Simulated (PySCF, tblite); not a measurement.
# C3H4AlF3N2, a complex of two parts: infrared bands, interaction energy, NMR shifts and electronic excitations, part 4 of 4

tblite 0.8.0 and PySCF 2.14.0. Atoms count from 0, parts from 1. The steps go on from the part before.

### Step 9. Shielding tensors: BHandHLYP/STO-3G in cyclohexane

What the job is given:

```
{"job": {"kind": "nmr", "xc": "BHandHLYP", "basis": "STO-3G", "pop": true, "solvent": "cyclohexane"}, "charge": 0, "multiplicity": 1, "parts": [{"atoms": "0-3", "charge": 0, "multiplicity": 1}, {"atoms": "4-12", "charge": 0, "multiplicity": 1}]}
F      0.057331    -0.968475     0.059824
Al     0.076672     0.683964    -0.078768
F      0.429707     1.610349     1.231157
F      0.615077     1.139337    -1.580029
C     -3.997534     1.147519    -0.848499
C     -2.931079     1.504411    -0.025743
N     -1.830307     0.904239    -0.446137
N     -2.157734     0.177776    -1.506521
C     -3.456083     0.292492    -1.789362
H     -5.015878     1.465964    -0.769377
H     -2.908958     2.149729     0.829285
H     -1.430708    -0.355204    -1.965308
H     -3.916218    -0.217983    -2.611391
```

With the program's defaults for keys left out, this is: GIAO BHandHLYP/STO-3G NMR shielding, non-relativistic, IEF-PCM cyclohexane.

Standard output:

```text
coarse grid: 12744 points
cycle   1  E = -757.8386427596  dE =  1.706e+00  |g| = 6.129e-01  |ddm| = 4.974e+00
cycle   2  E = -757.9800333529  dE = -1.414e-01  |g| = 3.279e-01  |ddm| = 1.641e+00
cycle   3  E = -758.0158673074  dE = -3.583e-02  |g| = 4.467e-02  |ddm| = 5.103e-01
cycle   4  E = -758.0164022888  dE = -5.350e-04  |g| = 2.621e-02  |ddm| = 9.630e-02
cycle   5  E = -758.0166322206  dE = -2.299e-04  |g| = 3.122e-03  |ddm| = 3.865e-02
cycle   6  E = -758.0166353601  dE = -3.139e-06  |g| = 1.602e-03  |ddm| = 6.496e-03
final grid: 123800 points
cycle   7  E = -757.9772313888  dE = -7.798e-06  |g| = 3.115e-03  |ddm| = 1.211e-02
cycle   8  E = -757.9772316476  dE = -2.588e-07  |g| = 3.195e-03  |ddm| = 8.352e-03
cycle   9  E = -757.9772346545  dE = -3.007e-06  |g| = 2.547e-04  |ddm| = 4.155e-03
cycle  10  E = -757.9772346793  dE = -2.482e-08  |g| = 6.875e-05  |ddm| = 4.495e-04
cycle  11  E = -757.9772346816  dE = -2.339e-09  |g| = 2.675e-05  |ddm| = 1.648e-04
cycle  12  E = -757.9772346819  dE = -2.551e-10  |g| = 3.891e-06  |ddm| = 4.376e-05
converged SCF energy = -757.9772346819

GIAO shielding tensors (ppm)
atom      isotropic    diamagn.    paramagn.     s11        s22        s33       span
  0 F      536.931     462.642      74.289    442.988    547.107    620.698    177.710
  1 Al     514.099     784.626    -270.527    467.653    526.396    548.247     80.593
  2 F      539.587     460.700      78.887    444.724    553.566    620.471    175.747
  3 F      537.260     461.710      75.550    443.349    547.387    621.044    177.695
  4 C      137.395     263.317    -125.921     81.677    119.742    210.766    129.088
  5 C      120.065     258.210    -138.145     52.844    111.213    196.138    143.294
  6 N      121.570     319.059    -197.489     11.392     95.480    257.838    246.446
  7 N      175.875     316.068    -140.192    104.588    192.571    230.468    125.879
  8 C      121.892     258.606    -136.714     64.531    106.270    194.874    130.343
  9 H       26.645      28.327      -1.683     23.373     26.705     29.856      6.483
 10 H       25.503      31.526      -6.022     22.215     26.545     27.750      5.535
 11 H       23.301      30.431      -7.130     16.401     25.670     27.834     11.432
 12 H       25.801      28.654      -2.853     22.785     25.652     28.966      6.181

== part 1 alone, relaxed ==
coarse grid: 4888 points
cycle   1  E = -534.5975835150  dE = -3.747e-02  |g| = 6.085e-01  |ddm| = 2.523e+00
cycle   2  E = -534.7115184276  dE = -1.139e-01  |g| = 4.004e-01  |ddm| = 1.665e+00
cycle   3  E = -534.7694336002  dE = -5.792e-02  |g| = 8.423e-03  |ddm| = 5.921e-01
cycle   4  E = -534.7694897981  dE = -5.620e-05  |g| = 1.156e-03  |ddm| = 2.456e-02
cycle   5  E = -534.7694911260  dE = -1.328e-06  |g| = 1.792e-04  |ddm| = 3.953e-03
final grid: 46704 points
cycle   6  E = -534.7301413704  dE = -5.241e-06  |g| = 1.360e-03  |ddm| = 7.575e-03
cycle   7  E = -534.7301420558  dE = -6.854e-07  |g| = 7.560e-04  |ddm| = 3.359e-03
cycle   8  E = -534.7301422668  dE = -2.111e-07  |g| = 8.451e-05  |ddm| = 1.164e-03
cycle   9  E = -534.7301422750  dE = -8.174e-09  |g| = 7.583e-06  |ddm| = 3.632e-04
cycle  10  E = -534.7301422751  dE = -5.048e-11  |g| = 2.912e-06  |ddm| = 2.694e-05
converged SCF energy = -534.7301422751

GIAO shielding tensors (ppm)
atom      isotropic    diamagn.    paramagn.     s11        s22        s33       span
  0 F      477.624     457.856      19.768    399.948    420.085    612.840    212.892
  1 Al     474.865     781.856    -306.991    465.008    479.735    479.850     14.842
  2 F      477.622     457.858      19.764    399.936    420.036    612.895    212.959
  3 F      477.624     457.860      19.763    399.931    420.007    612.932    213.001

== part 2 alone, relaxed ==
coarse grid: 7864 points
cycle   1  E = -223.1668568769  dE =  1.456e+00  |g| = 2.884e-01  |ddm| = 4.351e+00
cycle   2  E = -223.1786378304  dE = -1.178e-02  |g| = 2.672e-01  |ddm| = 7.524e-01
cycle   3  E = -223.1995123900  dE = -2.087e-02  |g| = 2.020e-02  |ddm| = 3.569e-01
cycle   4  E = -223.1997084380  dE = -1.960e-04  |g| = 9.346e-03  |ddm| = 4.926e-02
cycle   5  E = -223.1997368341  dE = -2.840e-05  |g| = 3.100e-03  |ddm| = 1.572e-02
cycle   6  E = -223.1997402907  dE = -3.457e-06  |g| = 9.704e-04  |ddm| = 5.280e-03
final grid: 77096 points
cycle   7  E = -223.1985143773  dE = -3.908e-06  |g| = 9.808e-04  |ddm| = 6.346e-03
cycle   8  E = -223.1985145886  dE = -2.113e-07  |g| = 7.798e-04  |ddm| = 2.362e-03
cycle   9  E = -223.1985147592  dE = -1.706e-07  |g| = 1.132e-04  |ddm| = 1.025e-03
cycle  10  E = -223.1985147658  dE = -6.646e-09  |g| = 4.438e-05  |ddm| = 2.530e-04
cycle  11  E = -223.1985147669  dE = -1.108e-09  |g| = 2.118e-05  |ddm| = 1.115e-04
cycle  12  E = -223.1985147671  dE = -1.534e-10  |g| = 2.442e-06  |ddm| = 3.598e-05
converged SCF energy = -223.1985147671

GIAO shielding tensors (ppm)
atom      isotropic    diamagn.    paramagn.     s11        s22        s33       span
  0 C      138.264     256.340    -118.076     78.353    124.468    211.972    133.619
  1 C      120.456     256.636    -136.180     39.440    127.925    194.003    154.563
  2 N       42.433     313.032    -270.599   -191.984     69.607    249.676    441.660
  3 N      176.902     316.560    -139.658     94.016    207.049    229.640    135.624
  4 C      123.227     256.239    -133.012     65.502    110.491    193.687    128.185
  5 H       27.138      31.269      -4.132     24.662     27.011     29.740      5.078
  6 H       25.656      30.952      -5.296     23.982     25.670     27.317      3.335
  7 H       23.831      29.141      -5.310     19.346     22.778     29.370     10.024
  8 H       26.364      31.024      -4.660     24.163     25.987     28.941      4.777
```

Wall time 8.9 s (1 thread of Arm Neoverse V2, shared host); peak memory 0.51 GiB.

A minimal basis is unusable here, so the run is left out of the summary.

### Step 10. Side by side

Energies in kcal/mol, with wall time:

```
                    run  counterpoise  BSSE  electrostatic  Pauli  orbital  dispersion     time
  PBE0-D3(BJ)/def2-SVPD        -49.72  3.08         -72.44  61.99   -40.09       -2.27     61 s
 M06-2X-D3(0)/def2-SVPD        -51.97  3.07         -70.79  55.67   -39.79       -0.13  1.8 min
B3LYP-D3(BJ)/6-311++G**        -48.02  1.63         -78.31  71.06   -38.15       -4.25     57 s
```

### Step 11. What came out

The summary covers parts 1 to 4.

```
                                                                 quantity                                              value
                                                binding energy (GFN2-xTB)                                    -46.79 kcal/mol
                                strongest single infrared mode (GFN2-xTB)                                           796 cm⁻¹
                 interaction energy, counterpoise (PBE0-D3(BJ)/def2-SVPD)                                    -49.72 kcal/mol
                                                      superposition error                                      3.08 kcal/mol
                                        binding energy (with deformation)                                    -42.36 kcal/mol
                          ΔG of binding, 298 K, 1 atm (xTB thermal terms)                                     -30.2 kcal/mol
                                   13C shifts against TMS (PBE0/pcSseg-1)                            142.6, 135.8, 113.4 ppm
                                    1H shifts against TMS (PBE0/pcSseg-1)                        10.39, 8.04, 7.86, 6.77 ppm
19F shifts against CFCl3 (PBE0/pcSseg-1, means over atoms taken as alike)                                 -198.1, -208.5 ppm
                                27Al shifts against AlH4- (PBE0/pcSseg-1)                                          -23.2 ppm
                                   15N shifts against NH3 (PBE0/pcSseg-1)                                   264.3, 221.0 ppm
                                          largest proton shift on binding                                     H11, +0.83 ppm
                                        lowest singlet (wB97X-D/def2-SVP)                        6.82 eV (182 nm), f = 0.108
                                 brightest single state of those computed                        state 5, 8.91 eV, f = 0.305
                                                           lowest triplet                                            4.98 eV
              range of the interaction energy over the runs of this table                          -51.97 to -48.02 kcal/mol
                                                                     runs  8, of which 0 failed and 1 ended on unsound input
```

On relaxing, metal atoms bound new neighbours (Al1–N6). At its xTB geometry the search ends with the contact Al1···N6 (bond, 1.95 Å); 4 starts can't prove it the lowest minimum. No mode is imaginary at GFN2-xTB; the softest lies at 37 cm⁻¹. Of the attraction, electrostatic 63 %, orbital 35 %, dispersion 2 %; Pauli repulsion takes back 61.99 kcal/mol. With harmonic xTB thermal terms the free energy of binding in the gas phase is about -30.2 kcal/mol; soft modes make that rough. The geometry is that of tight binding, not a minimum at this level, so the binding values are rough. On binding (GIAO PBE0/pcSseg-1 NMR shielding, non-relativistic, gas phase), H11 moves most among the protons, 0.83 ppm downfield. The basis of wB97X-D/def2-SVP has no diffuse functions, so Rydberg states are missing and the high states are unreliable. The interaction energy runs from -51.97 (M06-2X-D3(0)/def2-SVPD) to -48.02 kcal/mol (B3LYP-D3(BJ)/6-311++G**).
